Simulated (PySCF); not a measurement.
Potential energy surface of CH2, singlet (an excited state: the ground state is a triplet): symmetric bend, bond length relaxed. Scanned: H-C-H angle. Other coordinates (C-H bond length) were minimised at PBE0/def2-TZVP. All three methods start from one closed-shell determinant. Towards 180° the singlet becomes one component of a degenerate ¹Δg state, which needs two configurations of equal weight, so the near-linear points are outside the range where these single-reference methods are reliable.

Methods: B3LYP/cc-pVTZ (PySCF); MP2 on RHF/cc-pVTZ, 1 core orbital frozen (PySCF); CCSD(T) on RHF/cc-pVTZ, 1 core orbital frozen (PySCF).

Energies relative to the lowest point of each profile, in eV:

```csv
a / °,B3LYP,MP2
180,1.386,1.482
172,1.352,1.443
164,1.251,1.329
156,1.093,1.154
148,0.896,0.938
140,0.678,0.703
124,0.269,0.273
116,0.117,0.117
100,0.000,0.000
92,0.059,0.062
84,0.208,0.216
68,0.802,0.819
```

Problem. Estimate the CCSD(T) values at these points.

Solution. 180: 1.378; 172: 1.348; 164: 1.255; 156: 1.104; 148: 0.907; 140: 0.687; 124: 0.271; 116: 0.118; 100: 0.000; 92: 0.059; 84: 0.208; 68: 0.798 (eV).
